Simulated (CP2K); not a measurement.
# Si2H5F (SMILES F[SiH2][SiH3]): levels of theory compared

Aim: a comparison of 3 runs (PDG, PM3, GFN2-xTB) of Si2H5F. 

The results are computed with CP2K 2026.2.

2 further runs of the same task are left out: 2 set aside as unsound or not needed.

## (1) Starting point

Si2H5F has 8 atoms, charge 0, and is taken as a singlet. As SMILES, `F[SiH2][SiH3]`. Geometry: relaxed at PBE0-D4/def2-TZVP.

Bond lengths: F1–Si2 1.607 Å, Si2–Si3 2.343 Å, Si2–H4 1.486 Å, Si2–H5 1.486 Å, Si3–H6 1.487 Å, Si3–H7 1.489 Å, Si3–H8 1.487 Å. Some angles: F1–Si2–Si3 109.8°, F1–Si2–H4 107.7°, F1–Si2–H5 107.7°, Si3–Si2–H4 111.3°, Si3–Si2–H5 111.3°, Si2–Si3–H6 110.7°, Si2–Si3–H7 108.2°, Si2–Si3–H8 110.7°, H4–Si2–H5 108.9°, H6–Si3–H7 109.0°.

## (2) A single-point energy at PDG (run 1)

molecule.inp reads:

```
&GLOBAL
 PROJECT molecule
 RUN_TYPE ENERGY
 PRINT_LEVEL MEDIUM
&END

&FORCE_EVAL
 METHOD QS
 &DFT
  &QS
   METHOD PDG
   EPS_DEFAULT 1.0E-10
   &SE
    &COULOMB
     CUTOFF [angstrom] 50
     RC_RANGE [angstrom] 0
    &END
    &EXCHANGE
     CUTOFF [angstrom] 50
     RC_RANGE [angstrom] 0
    &END
   &END
  &END
  &POISSON
   PERIODIC NONE
   POISSON_SOLVER ANALYTIC
  &END
  &SCF
   SCF_GUESS ATOMIC
   EPS_SCF 1.0E-07
   MAX_SCF 40
   &OT
    MINIMIZER CG
    PRECONDITIONER FULL_ALL
   &END
   &OUTER_SCF
    EPS_SCF 1.0E-07
    MAX_SCF 8
   &END
  &END
  &PRINT
   &MOMENTS
    PERIODIC F
    REFERENCE COM
    MAX_MOMENT 1
   &END
   &MO_CUBES
    NLUMO 1
    NHOMO -1
    WRITE_CUBE F
   &END
   &HIRSHFELD OFF
   &END
  &END
 &END
 &SUBSYS
  &CELL
   ABC 20 19.7 20
   PERIODIC NONE
  &END
  &COORD
   F     -2.015200     0.986100    -0.226800
   Si    -0.575400     0.581100    -0.813600
   Si     0.633500    -0.611200     0.800400
   H     -0.798700    -0.237500    -2.033900
   H      0.125700     1.834700    -1.195700
   H      0.849500     0.218200     2.015100
   H      1.955700    -0.971100     0.218900
   H     -0.082900    -1.857400     1.179800
  &END
  &TOPOLOGY
   &CENTER_COORDINATES
   &END
  &END
 &END
&END
```

Started as:

```
$ OMP_NUM_THREADS=1 cp2k.psmp molecule.inp > molecule.out
```

The program printed:

```text
CP2K| version string:                                       CP2K version 2026.2
[...]
 GLOBAL| Method name                                                        CP2K
[...]
 GLOBAL| Run type                                                         ENERGY
[...]
                             - Atoms:                                          8
[...]
                             - Spherical basis functions:                     17
[...]
 Number of electrons:                                                         20
[...]
     1 OT CG       0.15E+00    0.0     0.51834549       -21.1731144079 -2.12E+01
[...]
     6 OT CG       0.35E+00    0.0     0.00000002       -24.3822203514 -4.48E-13
  *** SCF run converged in     6 steps ***
  Core-core repulsion energy [eV]:                            718.97999485630407
  Core Hamiltonian energy [eV]:                             -1076.54846386893178
  Two-electron integral energy [eV]:                         -611.81097648749096
  Electronic energy [eV]:                                   -1382.45395211267714
  Total energy [eV]:                                         -663.47395725637318
  Atomic reference energy [eV]:                               663.25436253676196
  Heat of formation [kcal/mol]:                                -5.06397493644468
[...]
 SE_DIPOLE| Moment [Debye]         -1.12519399       0.32871722       0.42870240
 SE_DIPOLE| Derivative [a.u.]       0.00000000       0.00000000       0.00000000
 *** WARNING in qs_scf_post_se.F:140 :: Printing of MO cube files not ***
 *** implemented for Semi-Empirical method.                           ***
 ENERGY| Total FORCE_EVAL ( QS ) energy [hartree]            -24.382220351373867
[...]
```

Wall time 0.97 s (1 thread of Arm Neoverse N1, shared host); peak memory 0.14 GiB.

## (3) Energy and forces at PM3 (run 2)

molecule.xyz reads:

```xyz
8

F     -2.015200     0.986100    -0.226800
Si    -0.575400     0.581100    -0.813600
Si     0.633500    -0.611200     0.800400
H     -0.798700    -0.237500    -2.033900
H      0.125700     1.834700    -1.195700
H      0.849500     0.218200     2.015100
H      1.955700    -0.971100     0.218900
H     -0.082900    -1.857400     1.179800
```

calc.inp reads:

```
&GLOBAL
 PROJECT_NAME calc
 RUN_TYPE ENERGY_FORCE
 PRINT_LEVEL MEDIUM
&END GLOBAL

&FORCE_EVAL
 METHOD Quickstep
 &DFT
  CHARGE 0
  MULTIPLICITY 1
  &QS
   METHOD PM3
   EPS_DEFAULT 1.0E-10
   &SE
    &COULOMB
     CUTOFF [angstrom] 50
     RC_RANGE [angstrom] 0
    &END COULOMB
    &EXCHANGE
     CUTOFF [angstrom] 50
     RC_RANGE [angstrom] 0
    &END EXCHANGE
   &END SE
  &END QS
  &POISSON
   PERIODIC NONE
   POISSON_SOLVER ANALYTIC
  &END POISSON
  &SCF
   SCF_GUESS ATOMIC
   EPS_SCF 1.0E-07
   MAX_SCF 150
   EPS_DIIS 1
   &DIAGONALIZATION
    ALGORITHM STANDARD
   &END DIAGONALIZATION
   &MIXING
    METHOD DIRECT_P_MIXING
    ALPHA 0.4
   &END MIXING
  &END SCF
  &PRINT
   &MOMENTS
    PERIODIC F
    REFERENCE COM
    MAX_MOMENT 1
   &END MOMENTS
   &MO ON
    ENERGIES T
    OCCUPATION_NUMBERS T
    NDIGITS 6
    &EACH
     QS_SCF 0
    &END EACH
    ADD_LAST NUMERIC
   &END MO
   &HIRSHFELD OFF
   &END HIRSHFELD
  &END PRINT
 &END DFT
 &SUBSYS
  &CELL
   ABC [angstrom] 16 15.7 16
   PERIODIC NONE
  &END CELL
  &TOPOLOGY
   COORD_FILE_NAME molecule.xyz
   COORD_FILE_FORMAT XYZ
   &CENTER_COORDINATES
   &END CENTER_COORDINATES
  &END TOPOLOGY
 &END SUBSYS
 &PRINT
  &FORCES ON
  &END FORCES
 &END PRINT
&END FORCE_EVAL
```

Started as:

```
$ OMP_NUM_THREADS=1 cp2k.psmp -i calc.inp -o calc.out
```

The program printed:

```text
CP2K| version string:                                       CP2K version 2026.2
[...]
 GLOBAL| Method name                                                        CP2K
[...]
 GLOBAL| Run type                                                   ENERGY_FORCE
[...]
                             - Atoms:                                          8
[...]
                             - Spherical basis functions:                     17
[...]
 Number of electrons:                                                         20
[...]
     1 P_Mix/Diag. 0.40E+00    0.0     0.75636095       -21.3301626513 -2.13E+01
[...]
    14 DIIS/Diag.  0.22E-07    0.0     0.00000004       -24.3649061104 -3.55E-14
  *** SCF run converged in    14 steps ***
  Core-core repulsion energy [eV]:                            719.40056849397195
  Core Hamiltonian energy [eV]:                             -1073.03474183186790
  Two-electron integral energy [eV]:                         -618.73727892365264
  Electronic energy [eV]:                                   -1382.40338129369411
  Total energy [eV]:                                         -663.00281279972216
  Atomic reference energy [eV]:                               659.97660153676202
  Heat of formation [kcal/mol]:                               -69.78609510806548
[...]
 SE_DIPOLE| Moment [Debye]         -1.01733668       0.30044160       0.37988257
 SE_DIPOLE| Derivative [a.u.]       0.00000000       0.00000000       0.00000000
 ENERGY| Total FORCE_EVAL ( QS ) energy [hartree]            -24.364906110424755
[...]
```

Run time: 0.4 s. Hardware: 1 thread of Arm Neoverse N1, shared host; peak memory 0.14 GiB.

## (4) Energy and gradient at GFN2-xTB (run 3)

gas.inp reads:

```
&GLOBAL
   PROJECT_NAME gas
   RUN_TYPE ENERGY_FORCE
   PRINT_LEVEL MEDIUM
&END

&FORCE_EVAL
   METHOD QUICKSTEP
   &DFT
      &QS
         METHOD XTB
         EPS_DEFAULT 1.0E-10
         &XTB
            GFN_TYPE TBLITE
            &TBLITE
               METHOD GFN2
            &END
            CHECK_ATOMIC_CHARGES F
         &END
      &END
      &POISSON
         PERIODIC NONE
         POISSON_SOLVER ANALYTIC
      &END
      &SCF
         SCF_GUESS ATOMIC
         EPS_SCF 1.0E-06
         MAX_SCF 150
         ADDED_MOS 4
         &DIAGONALIZATION
            ALGORITHM STANDARD
         &END
         &MIXING
            METHOD DIRECT_P_MIXING
            ALPHA 0.4
         &END
         &SMEAR ON
            METHOD FERMI_DIRAC
            ELECTRONIC_TEMPERATURE [K] 300
         &END
      &END
      &PRINT
         &MOMENTS
            PERIODIC F
            REFERENCE COM
            MAX_MOMENT 1
         &END
         &MO ON
            ENERGIES T
            OCCUPATION_NUMBERS T
            NDIGITS 6
            &EACH
               QS_SCF 0
            &END
            ADD_LAST NUMERIC
         &END
         &HIRSHFELD OFF
         &END
      &END
   &END
   &SUBSYS
      &CELL
         ABC 16 15.7 16
         PERIODIC NONE
      &END
      &COORD
         F     -2.015200     0.986100    -0.226800
         Si    -0.575400     0.581100    -0.813600
         Si     0.633500    -0.611200     0.800400
         H     -0.798700    -0.237500    -2.033900
         H      0.125700     1.834700    -1.195700
         H      0.849500     0.218200     2.015100
         H      1.955700    -0.971100     0.218900
         H     -0.082900    -1.857400     1.179800
      &END
      &TOPOLOGY
         &CENTER_COORDINATES
         &END
      &END
   &END
   &PRINT
      &FORCES ON
      &END
   &END
&END
```

Started as:

```
$ OMP_NUM_THREADS=1 cp2k.psmp -i gas.inp -o gas.out
```

The program printed:

```text
CP2K| version string:                                       CP2K version 2026.2
[...]
 GLOBAL| Method name                                                        CP2K
[...]
 GLOBAL| Run type                                                   ENERGY_FORCE
[...]
                             - Atoms:                                          8
[...]
                             - Spherical basis functions:                     27
[...]
 Number of electrons:                                                         20
[...]
  *** SCF run converged in    15 steps ***
[...]
  Fermi energy:                                                -0.24058693292977
[...]
 TB_DIPOLE| Moment [Debye]          1.32183244      -0.50369212      -0.21139465
 TB_DIPOLE| Derivative [a.u.]       0.00000000       0.00000000       0.00000000
[...]
 ENERGY| Total FORCE_EVAL ( QS ) energy [hartree]            -10.790776566466032
 FORCES| Atomic forces [hartree/bohr]
 FORCES|   Atom     x               y               z               |f|
 FORCES|      1 -1.65914563E-03  1.59596040E-03 -2.11838400E-03   3.12848279E-03
 FORCES|      2  1.90252548E-02 -7.56027018E-03 -2.29271808E-03   2.06003535E-02
 FORCES|      3 -4.39556860E-03  3.43724359E-03 -3.69866112E-03   6.69445748E-03
 FORCES|      4 -3.11542524E-03  7.41172210E-03  6.62930706E-03   1.04205188E-02
 FORCES|      5 -8.81010523E-03 -5.36016861E-03  1.46090507E-03   1.04155463E-02
 FORCES|      6  2.35212208E-04 -6.09837849E-03 -4.78650158E-03   7.75603909E-03
 FORCES|      7 -6.74319437E-03  1.05089884E-03  4.91690150E-03   8.41136012E-03
 FORCES|      8  5.46297203E-03  5.52299233E-03 -1.10848855E-04   7.76915666E-03
 FORCES| Sum    -7.19910243E-17 -3.12250226E-17  5.10930274E-17
 FORCES| Total atomic force                                       9.36387049E-17
[...]
```

It took 0.4 s on 1 thread of Arm Neoverse N1, shared host; peak memory 0.14 GiB.

## (5) Overview of the runs

| run | level | task | iteration cap | energy (Eh) | dipole moment (D) | heat of formation (kcal/mol) | wall time |
| --- | --- | --- | --- | --- | --- | --- | --- |
| 1 | PDG | energy | 40 | -24.382220 | 1.25 | -5.1 | 0.97 s |
| 2 | PM3 | gradient | 150 | -24.364906 | 1.13 | -69.8 | 0.4 s |
| 3 | GFN2-xTB | gradient | 150 | -10.790777 | 1.43 | – | 0.4 s |

## (6) Summary of results

| quantity | value |
| --- | --- |
| run 3: total energy | -10.79078 Eh |
| run 3: dipole moment (from atomic charges alone) | 1.43 D |
| run 3: HOMO energy | -10.10 eV |
| run 3: LUMO energy | -5.65 eV |
| run 3: HOMO–LUMO gap | 4.45 eV |
| run 3: largest force on an atom | 1.059 eV/Å |

What this shows: The dipole moment (its size) runs from 1.13 D (PM3) to 1.43 D (GFN2-xTB). Some of these are taken from atomic charges alone. Force-field and semi-empirical energies have zeros of their own, so their totals don't compare. All runs together took 1.8 s, the longest 0.97 s.
